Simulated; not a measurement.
Trial structure: Ammonia (intended: SMILES N), every atom displaced at random, sigma 0.30 A.

```xyz
4

N     -0.1043     0.0663     0.5323
H     -0.6296    -0.5913    -0.4682
H     -0.3903     0.5942     0.0376
H      1.1242    -0.0692    -0.1017
```
Charge 0, spin multiplicity 1.

Question: Where does a relaxation with frozen-core CCSD(T)/def2-TZVP, restricted as run take it?

Answer: After 6 energy evaluations the energy has fallen by 5.20 eV and the intended bonds are there. Against the start: Newly counted as bonds: N1–H2 (1.31 → 1.02 Å), N1–H4 (1.39 → 1.02 Å). The end point (C3v): minimum.

Final geometry:
```xyz
4

N     -0.0310    -0.0748     0.2759
H     -0.5332    -0.6984    -0.3490
H     -0.3768     0.8623     0.0913
H      0.9411    -0.0891    -0.0181
```

Bonds are judged by distance (1.2 times the sum of covalent radii, 1.32 for bridging hydrogen, 1.5 where pieces are held stiffly; atoms across a flat four-ring of two O, N, S or halogen bridges, and doubly bridged s-block atoms, are not joined).
